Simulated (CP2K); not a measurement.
**C3H4O (SMILES CC=C=O), step by step**

We compute the vertical excitations (PBE/STO-3G), then the excited states (PBE/3-21G), then the excited states (PBE/6-31G), then the excited states (PBE/6-31G*), then the vertical excitations (PBE/6-311G**), then the excited states (PBE/6-311++G(2d,2p)) of C3H4O. 

Program for the calculation: CP2K 2026.2.

**1. The structure to begin with**

The species is C3H4O (8 atoms), meant as a singlet with charge 0. SMILES: `CC=C=O`. The coordinates come from a GFN2-xTB relaxation.

Bond lengths: C1–C2 1.505 Å, C2–C3 1.292 Å, C3–O4 1.166 Å, C1–H5 1.090 Å, C1–H6 1.089 Å, C1–H7 1.086 Å, C2–H8 1.078 Å. Angles: C1–C2–C3 124.2°, C2–C3–O4 179.8°, C1–C2–H8 117.4°, C3–C2–H8 118.4°, C2–C1–H5 110.2°, C2–C1–H6 110.1°, C2–C1–H7 110.6°, H5–C1–H6 108.3°, H5–C1–H7 108.8°, H6–C1–H7 108.8°.

**2. The vertical excitations at PBE/STO-3G (dipole form LENGTH) (run 1)**

Input file mol.inp:

```
&GLOBAL
  PROJECT mol
  RUN_TYPE ENERGY
  PRINT_LEVEL MEDIUM
&END GLOBAL

&FORCE_EVAL
  METHOD Quickstep
  &DFT
    BASIS_SET_FILE_NAME ./sto_3g.basis
    POTENTIAL_FILE_NAME POTENTIAL
    # Quickstep
    &QS
      METHOD GAPW
      EPS_DEFAULT 1.0E-10
    &END QS
    # real-space grids
    &MGRID
      CUTOFF 280
      REL_CUTOFF 50
      NGRIDS 4
    &END MGRID
    # isolated system
    &POISSON
      PERIODIC NONE
      POISSON_SOLVER WAVELET
    &END POISSON
    &SCF
      SCF_GUESS ATOMIC
      EPS_SCF 1.0E-06
      MAX_SCF 80
      &DIAGONALIZATION
        ALGORITHM STANDARD
      &END DIAGONALIZATION
      &MIXING
        METHOD PULAY_MIXING
        ALPHA 0.4
        NBUFFER 8
      &END MIXING
    &END SCF
    # functional
    &XC
      &XC_FUNCTIONAL
        &GGA_X_PBE
        &END GGA_X_PBE
        &GGA_C_PBE
        &END GGA_C_PBE
      &END XC_FUNCTIONAL
    &END XC
    &PRINT
      &MOMENTS
        PERIODIC F
        REFERENCE COM
        MAX_MOMENT 1
      &END MOMENTS
      &MO ON
        ENERGIES T
        OCCUPATION_NUMBERS T
        NDIGITS 6
        &EACH
          QS_SCF 0
        &END EACH
        ADD_LAST NUMERIC
      &END MO
      &HIRSHFELD OFF
      &END HIRSHFELD
    &END PRINT
  &END DFT
  &SUBSYS
    &CELL
      ABC 11.7 11.7 11.7
      PERIODIC NONE
    &END CELL
    &COORD
      C      4.898185     6.680900     5.723680
      C      5.355105     5.321190     6.180670
      C      6.547085     4.856870     6.000510
      O      7.622675     4.436070     5.841850
      H      4.077325     6.583220     5.013920
      H      4.546455     7.263930     6.574060
      H      5.712245     7.217380     5.244580
      H      4.633615     4.700190     6.686080
    &END COORD
    &KIND C
      BASIS_SET STO-3G
      POTENTIAL ALL
    &END KIND
    &KIND O
      BASIS_SET STO-3G
      POTENTIAL ALL
    &END KIND
    &KIND H
      BASIS_SET STO-3G
      POTENTIAL ALL
    &END KIND
  &END SUBSYS
  &PROPERTIES
    &TDDFPT
      NSTATES 4
      MAX_ITER 50
      CONVERGENCE [eV] 1.0E-04
      &DIPOLE_MOMENTS
        DIPOLE_FORM LENGTH
      &END DIPOLE_MOMENTS
    &END TDDFPT
  &END PROPERTIES
&END FORCE_EVAL
```

Started as:

```
$ OMP_NUM_THREADS=2 cp2k.psmp -i mol.inp > mol.out 2>&1
```

Standard output:

```text
CP2K| version string:                                       CP2K version 2026.2
[...]
 GLOBAL| Method name                                                        CP2K
[...]
 GLOBAL| Run type                                                         ENERGY
[...]
 DFT| Spin restricted Kohn-Sham (RKS) calculation                            RKS
 DFT| Multiplicity                                                             1
[...]
 DFT| Charge                                                                   0
[...]
 FUNCTIONAL| GGA_X_PBE:
[...]
 FUNCTIONAL| GGA_C_PBE:
[...]
 QS| Method:                                                                GAPW
[...]
 QS| Density cutoff [a.u.]:                                                140.0
[...]
 QS| Relative density cutoff [a.u.]:                                        25.0
[...]
                             - Atoms:                                          8
[...]
                             - Spherical basis functions:                     24
[...]
 Number of electrons:                                                         30
[...]
     1 NoMix/Diag. 0.40E+00    1.3     1.40205573      -189.2004436606 -1.89E+02
[...]
    48 Pulay/Diag. 0.40E+00    0.9     0.00000062      -189.1987902818  6.90E-07
  *** SCF run converged in    48 steps ***
[...]
  Overlap energy of the core charge distribution:               0.00002074862710
  Self energy of the core charge distribution:               -165.89025592049973
  Core Hamiltonian energy:                                    -24.48312938729700
  Hartree energy:                                              58.76694533267571
  Exchange-correlation energy:                                -10.96066997252674
[...]
                     Mulliken Population Analysis
 #  Atom  Element  Kind  Atomic population                           Net charge
       1     C        1          6.239294                             -0.239294
       2     C        1          6.179359                             -0.179359
       3     C        1          5.836677                              0.163323
       4     O        2          8.118363                             -0.118363
       5     H        3          0.909025                              0.090975
       6     H        3          0.908795                              0.091205
       7     H        3          0.909442                              0.090558
       8     H        3          0.899046                              0.100954
 # Total charge                             30.000000                 -0.000000
[...]
  Dipole moment [Debye]
    X= -0.6424462E+00 Y=  0.3442306E+00 Z=  0.5053073E-01  Total=      0.7306060
[...]
 TDDFPT|                               1        24        15         9        24
[...]
 TDDFPT|      1       3.68300   3.3577E-04  1.3869E-03  2.8340E-03   9.08451E-07
 TDDFPT|      2       8.60821   6.7377E-02 -1.0294E-01  2.3756E-02   3.31104E-03
 TDDFPT|      3       9.29287   1.6287E-01  1.5947E-01 -1.2121E-01   1.51743E-02
 TDDFPT|      4       9.35094  -8.1901E-04 -4.8249E-03 -1.3738E-02   4.87220E-05
[...]
 ENERGY| Total FORCE_EVAL ( QS ) energy [hartree]           -189.198790281757027
[...]
```

Wall time 73 s (2 threads of AMD EPYC 9B14 (Zen 4), shared host); peak memory 1.6 GiB.

The roots found:

| excited state | energy (eV) | strength |
| --- | --- | --- |
| 1 | 3.683 | 0.0000 |
| 2 | 8.608 | 0.0033 |
| 3 | 9.293 | 0.0152 |
| 4 | 9.351 | 0.0000 |

**3. The vertical excitations at PBE/3-21G (dipole form LENGTH) (run 2)**

Input file mol.inp:

```
&GLOBAL
    PROJECT_NAME mol
    RUN_TYPE ENERGY
    PRINT_LEVEL MEDIUM
&END GLOBAL

&FORCE_EVAL
    METHOD Quickstep
    &DFT
        BASIS_SET_FILE_NAME ./3_21g.basis
        POTENTIAL_FILE_NAME POTENTIAL
        &QS
            METHOD GAPW
            EPS_DEFAULT 1.0E-10
        &END QS
        &MGRID
            CUTOFF 280
            REL_CUTOFF 50
            NGRIDS 4
        &END MGRID
        &POISSON
            PERIODIC NONE
            POISSON_SOLVER WAVELET
        &END POISSON
        &SCF
            SCF_GUESS ATOMIC
            EPS_SCF 1.0E-06
            MAX_SCF 80
            &DIAGONALIZATION
                ALGORITHM STANDARD
            &END DIAGONALIZATION
            &MIXING
                METHOD PULAY_MIXING
                ALPHA 0.4
                NBUFFER 8
            &END MIXING
        &END SCF
        &XC
            &XC_FUNCTIONAL
                &GGA_X_PBE
                &END GGA_X_PBE
                &GGA_C_PBE
                &END GGA_C_PBE
            &END XC_FUNCTIONAL
        &END XC
        &PRINT
            &MOMENTS
                PERIODIC F
                REFERENCE COM
                MAX_MOMENT 1
            &END MOMENTS
            &MO ON
                ENERGIES T
                OCCUPATION_NUMBERS T
                NDIGITS 6
                &EACH
                    QS_SCF 0
                &END EACH
                ADD_LAST NUMERIC
            &END MO
            &HIRSHFELD OFF
            &END HIRSHFELD
        &END PRINT
    &END DFT
    &SUBSYS
        &CELL
            ABC 11.7 11.7 11.7
            PERIODIC NONE
        &END CELL
        &COORD
            C      4.898185     6.680900     5.723680
            C      5.355105     5.321190     6.180670
            C      6.547085     4.856870     6.000510
            O      7.622675     4.436070     5.841850
            H      4.077325     6.583220     5.013920
            H      4.546455     7.263930     6.574060
            H      5.712245     7.217380     5.244580
            H      4.633615     4.700190     6.686080
        &END COORD
        &KIND C
            BASIS_SET 3-21G
            POTENTIAL ALL
        &END KIND
        &KIND O
            BASIS_SET 3-21G
            POTENTIAL ALL
        &END KIND
        &KIND H
            BASIS_SET 3-21G
            POTENTIAL ALL
        &END KIND
    &END SUBSYS
    &PROPERTIES
        &TDDFPT
            NSTATES 4
            MAX_ITER 50
            CONVERGENCE [eV] 1.0E-04
            &DIPOLE_MOMENTS
                DIPOLE_FORM LENGTH
            &END DIPOLE_MOMENTS
        &END TDDFPT
    &END PROPERTIES
&END FORCE_EVAL
```

Started as:

```
$ OMP_NUM_THREADS=2 cp2k.psmp mol.inp > mol.out
```

Standard output:

```text
CP2K| version string:                                       CP2K version 2026.2
[...]
 GLOBAL| Method name                                                        CP2K
[...]
 GLOBAL| Run type                                                         ENERGY
[...]
 DFT| Spin restricted Kohn-Sham (RKS) calculation                            RKS
 DFT| Multiplicity                                                             1
[...]
 DFT| Charge                                                                   0
[...]
 FUNCTIONAL| GGA_X_PBE:
[...]
 FUNCTIONAL| GGA_C_PBE:
[...]
 QS| Method:                                                                GAPW
[...]
 QS| Density cutoff [a.u.]:                                                140.0
[...]
 QS| Relative density cutoff [a.u.]:                                        25.0
[...]
                             - Atoms:                                          8
[...]
                             - Spherical basis functions:                     44
[...]
 Number of electrons:                                                         30
[...]
     1 NoMix/Diag. 0.40E+00    1.3     0.84174785      -191.3555694999 -1.91E+02
[...]
    32 Pulay/Diag. 0.40E+00    0.9     0.00000022      -190.6255239600  8.53E-06
  *** SCF run converged in    32 steps ***
[...]
  Overlap energy of the core charge distribution:               0.00002074862710
  Self energy of the core charge distribution:               -165.89025592049973
  Core Hamiltonian energy:                                    -25.45613298266493
  Hartree energy:                                              58.10628753735023
  Exchange-correlation energy:                                -10.01479401847434
[...]
                     Mulliken Population Analysis
 #  Atom  Element  Kind  Atomic population                           Net charge
       1     C        1          6.624768                             -0.624768
       2     C        1          6.287212                             -0.287212
       3     C        1          5.609609                              0.390391
       4     O        2          8.406365                             -0.406365
       5     H        3          0.772221                              0.227779
       6     H        3          0.772286                              0.227714
       7     H        3          0.780714                              0.219286
       8     H        3          0.746825                              0.253175
 # Total charge                             30.000000                  0.000000
[...]
  Dipole moment [Debye]
    X= -0.1444553E+01 Y=  0.7241466E+00 Z=  0.1385533E+00  Total=      1.6218259
[...]
 TDDFPT|                               1        44        15        29        44
[...]
 TDDFPT|      1       3.52679  -3.1182E-03 -6.9629E-03 -1.3787E-02   2.14535E-05
 TDDFPT|      2       7.66604   1.1458E-01 -1.7302E-01  4.0270E-02   8.39252E-03
 TDDFPT|      3       8.17423   2.5268E-01  1.5818E-02 -8.7023E-02   1.43529E-02
 TDDFPT|      4       8.24276   3.8558E-02  4.5791E-02  9.2799E-02   2.46275E-03
[...]
 ENERGY| Total FORCE_EVAL ( QS ) energy [hartree]           -190.625523959977755
[...]
```

Run time: 57 s. Hardware: 2 threads of AMD EPYC 9B14 (Zen 4), shared host; peak memory 1.6 GiB.

The roots found:

| excited state | energy (eV) | strength |
| --- | --- | --- |
| 1 | 3.527 | 0.0000 |
| 2 | 7.666 | 0.0084 |
| 3 | 8.174 | 0.0144 |
| 4 | 8.243 | 0.0025 |

Runs 3 to 5 aren't shown in full; the table further down has their settings and results.

**4. The excited states at PBE/6-311++G(2d,2p) (dipole form LENGTH) (run 6)**

Input file molecule.inp:

```
&GLOBAL
 PROJECT molecule
 RUN_TYPE ENERGY
 PRINT_LEVEL MEDIUM
&END GLOBAL

&FORCE_EVAL
 METHOD Quickstep
 &DFT
  BASIS_SET_FILE_NAME ./6_311ppg_2d_2p.basis
  POTENTIAL_FILE_NAME POTENTIAL
  &QS
   METHOD GAPW
   EPS_DEFAULT 1.0E-10
  &END QS
  &MGRID
   CUTOFF 280
   REL_CUTOFF 50
   NGRIDS 4
  &END MGRID
  &POISSON
   PERIODIC NONE
   POISSON_SOLVER WAVELET
  &END POISSON
  &SCF
   SCF_GUESS ATOMIC
   EPS_SCF 1.0E-06
   MAX_SCF 80
   &DIAGONALIZATION
    ALGORITHM STANDARD
   &END DIAGONALIZATION
   &MIXING
    METHOD PULAY_MIXING
    ALPHA 0.4
    NBUFFER 8
   &END MIXING
  &END SCF
  &XC
   &XC_FUNCTIONAL
    &GGA_X_PBE
    &END GGA_X_PBE
    &GGA_C_PBE
    &END GGA_C_PBE
   &END XC_FUNCTIONAL
  &END XC
  &PRINT
   &MOMENTS
    PERIODIC F
    REFERENCE COM
    MAX_MOMENT 1
   &END MOMENTS
   &MO ON
    ENERGIES T
    OCCUPATION_NUMBERS T
    NDIGITS 6
    &EACH
     QS_SCF 0
    &END EACH
    ADD_LAST NUMERIC
   &END MO
   &HIRSHFELD OFF
   &END HIRSHFELD
  &END PRINT
 &END DFT
 &SUBSYS
  &CELL
   ABC 11.7 11.7 11.7
   PERIODIC NONE
  &END CELL
  &COORD
   C      4.898185     6.680900     5.723680
   C      5.355105     5.321190     6.180670
   C      6.547085     4.856870     6.000510
   O      7.622675     4.436070     5.841850
   H      4.077325     6.583220     5.013920
   H      4.546455     7.263930     6.574060
   H      5.712245     7.217380     5.244580
   H      4.633615     4.700190     6.686080
  &END COORD
  &KIND C
   BASIS_SET 6-311ppG2d2p
   POTENTIAL ALL
  &END KIND
  &KIND O
   BASIS_SET 6-311ppG2d2p
   POTENTIAL ALL
  &END KIND
  &KIND H
   BASIS_SET 6-311ppG2d2p
   POTENTIAL ALL
  &END KIND
 &END SUBSYS
 &PROPERTIES
  &TDDFPT
   NSTATES 4
   MAX_ITER 50
   CONVERGENCE [eV] 1.0E-04
   &DIPOLE_MOMENTS
    DIPOLE_FORM LENGTH
   &END DIPOLE_MOMENTS
  &END TDDFPT
 &END PROPERTIES
&END FORCE_EVAL
```

Started as:

```
$ OMP_NUM_THREADS=2 cp2k.psmp -i molecule.inp -o molecule.out
```

Standard output:

```text
CP2K| version string:                                       CP2K version 2026.2
[...]
 GLOBAL| Method name                                                        CP2K
[...]
 GLOBAL| Run type                                                         ENERGY
[...]
 DFT| Spin restricted Kohn-Sham (RKS) calculation                            RKS
 DFT| Multiplicity                                                             1
[...]
 DFT| Charge                                                                   0
[...]
 FUNCTIONAL| GGA_X_PBE:
[...]
 FUNCTIONAL| GGA_C_PBE:
[...]
 QS| Method:                                                                GAPW
[...]
 QS| Density cutoff [a.u.]:                                                140.0
[...]
 QS| Relative density cutoff [a.u.]:                                        25.0
[...]
                             - Atoms:                                          8
[...]
                             - Spherical basis functions:                    148
[...]
 Number of electrons:                                                         30
[...]
     1 NoMix/Diag. 0.40E+00    1.5     0.43452607      -192.3384700097 -1.92E+02
[...]
    26 Pulay/Diag. 0.40E+00    1.0     0.00000038      -191.7426698119 -7.38E-07
  *** SCF run converged in    26 steps ***
[...]
  Overlap energy of the core charge distribution:               0.00002074862710
  Self energy of the core charge distribution:               -165.89025592049973
  Core Hamiltonian energy:                                    -26.24870582530666
  Hartree energy:                                              56.86679892452337
  Exchange-correlation energy:                                -10.00030249442067
[...]
                     Mulliken Population Analysis
 #  Atom  Element  Kind  Atomic population                           Net charge
       1     C        1          6.294614                             -0.294614
       2     C        1          5.955711                              0.044289
       3     C        1          5.849147                              0.150853
       4     O        2          8.286301                             -0.286301
       5     H        3          0.912159                              0.087841
       6     H        3          0.912024                              0.087976
       7     H        3          0.898761                              0.101239
       8     H        3          0.891283                              0.108717
 # Total charge                             30.000000                  0.000000
[...]
  Dipole moment [Debye]
    X= -0.1711174E+01 Y=  0.8774443E+00 Z=  0.1578733E+00  Total=      1.9294948
[...]
 TDDFPT|                               1       148        15       133       148
[...]
 TDDFPT|      1       3.49626  -1.3881E-03 -7.4766E-05 -1.5030E-03   3.59035E-07
 TDDFPT|      2       5.02423   4.4300E-02  6.3888E-02  1.4183E-01   3.22023E-03
 TDDFPT|      3       5.59799   7.6889E-02  1.0356E-01  2.3400E-01   9.79113E-03
 TDDFPT|      4       5.84271   1.5688E-02  2.5129E-02  5.9283E-02   6.28692E-04
[...]
 ENERGY| Total FORCE_EVAL ( QS ) energy [hartree]           -191.742669811864630
[...]
```

Run time: 43 s. Hardware: 2 threads of AMD EPYC 9B14 (Zen 4), shared host; peak memory 1.6 GiB.

The roots found:

| excited state | energy (eV) | strength |
| --- | --- | --- |
| 1 | 3.496 | 0.0000 |
| 2 | 5.024 | 0.0032 |
| 3 | 5.598 | 0.0098 |
| 4 | 5.843 | 0.0006 |

**5. The series**

| run | level | energy (Eh) | dipole moment (D) | HOMO energy (eV) | lowest excitation energy (eV) | wall time |
| --- | --- | --- | --- | --- | --- | --- |
| 1 | PBE/STO-3G (dipole form LENGTH) | -189.198790 | 0.73 | -2.71 | 3.68 | 73 s |
| 2 | PBE/3-21G (dipole form LENGTH) | -190.625524 | 1.62 | -4.96 | 3.53 | 57 s |
| 3 | PBE/6-31G (dipole form LENGTH) | -191.622294 | 2.00 | -5.09 | 3.44 | 40 s |
| 4 | PBE/6-31G* (spherical functions, dipole form LENGTH) | -191.671416 | 1.74 | -5.03 | 3.54 | 38 s |
| 5 | PBE/6-311G** (dipole form LENGTH) | -191.732802 | 1.75 | -5.29 | 3.54 | 51 s |
| 6 | PBE/6-311++G(2d,2p) (dipole form LENGTH) | -191.742670 | 1.93 | -5.44 | 3.50 | 43 s |

**6. Results**

```
                                            quantity          value
            run 6, PBE/6-311++G(2d,2p): total energy  -191.74267 Eh
           run 6, PBE/6-311++G(2d,2p): dipole moment         1.93 D
             run 6, PBE/6-311++G(2d,2p): HOMO energy       -5.44 eV
run 6, PBE/6-311++G(2d,2p): lowest excitation energy        3.50 eV
```

**Reading.** The dipole moment (its size) runs from 0.73 D (PBE/STO-3G) to 2.00 D (PBE/6-31G). In run 1 the basis is minimal, so the values are rough. All runs together took 5 min, the longest 73 s.
